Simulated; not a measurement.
Molecular dynamics of F2H2Si

Input file:

```yaml
crystal:
  periodic: [false, false, false]
  atoms:
    - { symbol: Si, position_ang: [0.024834, -0.005627, 0.003338] }
    - { symbol: H, position_ang: [-0.016783, 0.094053, 1.499346] }
    - { symbol: F, position_ang: [1.506631, -0.027755, -0.506709] }
    - { symbol: F, position_ang: [-0.81109, 1.295534, -0.529095] }
    - { symbol: H, position_ang: [-0.613882, -1.124025, -0.624371] }
basis:
  gaussian: { orbitals: "6-31G*" }
hamiltonian:
  xc: pbe0
md:
  timestep: 0.5
  n_steps: 250
  ensemble: nvt_langevin
  temperature: 500.0
  initial_velocities: maxwell_boltzmann
  seed: 280293
  friction: 0.05
```

Command:

```bash
$ dft run input.yaml --threads 1 --pin off --max-ram 2048MiB --backend cpu --events-out ev --progress --plain --runs-dir out
```

It goes on from the last frame of an earlier run, with new velocities.

Output, in part (one step line in 9, the closing report, with atoms numbered from 0):

```
md step     0: t =     0.00 fs  T =   400.0 K  F+E_penalty+E_count = -13337.66861256 eV  E_kin = 0.258520 eV  (21 SCF iters)
md step     9: t =     4.50 fs  T =   348.9 K  F+E_penalty+E_count = -13337.59190000 eV  E_kin = 0.225515 eV  (21 SCF iters)
md step    18: t =     9.00 fs  T =   407.1 K  F+E_penalty+E_count = -13337.37355296 eV  E_kin = 0.263083 eV  (22 SCF iters)
md step    27: t =    13.50 fs  T =   754.3 K  F+E_penalty+E_count = -13337.41864145 eV  E_kin = 0.487522 eV  (24 SCF iters)
md step    36: t =    18.00 fs  T =   598.8 K  F+E_penalty+E_count = -13337.47898128 eV  E_kin = 0.387033 eV  (21 SCF iters)
md step    45: t =    22.50 fs  T =   621.5 K  F+E_penalty+E_count = -13337.52179415 eV  E_kin = 0.401690 eV  (22 SCF iters)
md step    54: t =    27.00 fs  T =   843.9 K  F+E_penalty+E_count = -13337.69257591 eV  E_kin = 0.545382 eV  (24 SCF iters)
md step    63: t =    31.50 fs  T =   300.5 K  F+E_penalty+E_count = -13337.50458812 eV  E_kin = 0.194232 eV  (21 SCF iters)
md step    72: t =    36.00 fs  T =   346.5 K  F+E_penalty+E_count = -13337.57457395 eV  E_kin = 0.223949 eV  (22 SCF iters)
md step    81: t =    40.50 fs  T =   694.1 K  F+E_penalty+E_count = -13337.66771712 eV  E_kin = 0.448604 eV  (21 SCF iters)
md step    90: t =    45.00 fs  T =   539.1 K  F+E_penalty+E_count = -13337.56340523 eV  E_kin = 0.348427 eV  (21 SCF iters)
md step    99: t =    49.50 fs  T =   484.8 K  F+E_penalty+E_count = -13337.58600195 eV  E_kin = 0.313296 eV  (21 SCF iters)
md step   108: t =    54.00 fs  T =   384.9 K  F+E_penalty+E_count = -13337.56353668 eV  E_kin = 0.248762 eV  (22 SCF iters)
md step   117: t =    58.50 fs  T =   301.8 K  F+E_penalty+E_count = -13337.55840775 eV  E_kin = 0.195066 eV  (21 SCF iters)
md step   126: t =    63.00 fs  T =   481.6 K  F+E_penalty+E_count = -13337.68287612 eV  E_kin = 0.311235 eV  (23 SCF iters)
md step   135: t =    67.50 fs  T =   362.4 K  F+E_penalty+E_count = -13337.45415449 eV  E_kin = 0.234219 eV  (19 SCF iters)
md step   144: t =    72.00 fs  T =   561.0 K  F+E_penalty+E_count = -13337.68490589 eV  E_kin = 0.362577 eV  (24 SCF iters)
md step   153: t =    76.50 fs  T =   639.7 K  F+E_penalty+E_count = -13337.59944844 eV  E_kin = 0.413449 eV  (23 SCF iters)
md step   162: t =    81.00 fs  T =   555.1 K  F+E_penalty+E_count = -13337.47448771 eV  E_kin = 0.358766 eV  (23 SCF iters)
md step   171: t =    85.50 fs  T =   865.1 K  F+E_penalty+E_count = -13337.60833414 eV  E_kin = 0.559096 eV  (23 SCF iters)
md step   180: t =    90.00 fs  T =   717.9 K  F+E_penalty+E_count = -13337.48451417 eV  E_kin = 0.463993 eV  (23 SCF iters)
md step   189: t =    94.50 fs  T =   652.3 K  F+E_penalty+E_count = -13337.49713954 eV  E_kin = 0.421585 eV  (23 SCF iters)
md step   198: t =    99.00 fs  T =   541.0 K  F+E_penalty+E_count = -13337.46281712 eV  E_kin = 0.349638 eV  (21 SCF iters)
md step   207: t =   103.50 fs  T =   377.8 K  F+E_penalty+E_count = -13337.43354492 eV  E_kin = 0.244168 eV  (22 SCF iters)
md step   216: t =   108.00 fs  T =   457.3 K  F+E_penalty+E_count = -13337.43854871 eV  E_kin = 0.295577 eV  (21 SCF iters)
md step   225: t =   112.50 fs  T =   596.5 K  F+E_penalty+E_count = -13337.42211608 eV  E_kin = 0.385538 eV  (21 SCF iters)
md step   234: t =   117.00 fs  T =   709.5 K  F+E_penalty+E_count = -13337.63024486 eV  E_kin = 0.458531 eV  (20 SCF iters)
md step   243: t =   121.50 fs  T =   531.6 K  F+E_penalty+E_count = -13337.65707093 eV  E_kin = 0.343578 eV  (22 SCF iters)
md step   250: t =   125.00 fs  T =   446.0 K  F+E_penalty+E_count = -13337.58827527 eV  E_kin = 0.288221 eV  (22 SCF iters)
Total energy: -13337.58829875 eV, -490.1473294371 hartree
Atom 0 at    -0.084175    -0.080711    -0.289342 Å, force    -1.202585     0.802402     0.442298 eV/Å
Atom 1 at    -0.856275    -0.327573     0.999222 Å, force     0.637976    -0.646028    -0.592039 eV/Å
Atom 2 at     1.450610     0.191030    -0.017082 Å, force     0.548185     0.191945     0.329213 eV/Å
Atom 3 at    -0.832573     1.298999    -0.664979 Å, force     0.452595    -0.310702    -0.442027 eV/Å
Atom 4 at    -0.034794    -1.016450    -1.446806 Å, force    -0.436172    -0.037617     0.262555 eV/Å
Dipole moment:    -0.100802    -0.330035    -0.000502 e Å
```

All steps were run. The mean temperature of the second half is 14 % above the set value. A run of 0.12 ps of so small a system gives no equilibrium averages.

The same pairs are bonded in the first frame and the last. Pairs count as bonded within 1.25 times the sum of covalent radii (0.12 Å more for H–H).

Last frame:

```xyz
5
Properties=species:S:1:pos:R:3
Si -0.084 -0.081 -0.289
H -0.856 -0.328 0.999
F 1.451 0.191 -0.017
F -0.833 1.299 -0.665
H -0.035 -1.016 -1.447
```

Time of the run: 4.9 min on 1 thread of Arm Neoverse V1, on a shared host, peak memory 0.095 GiB.
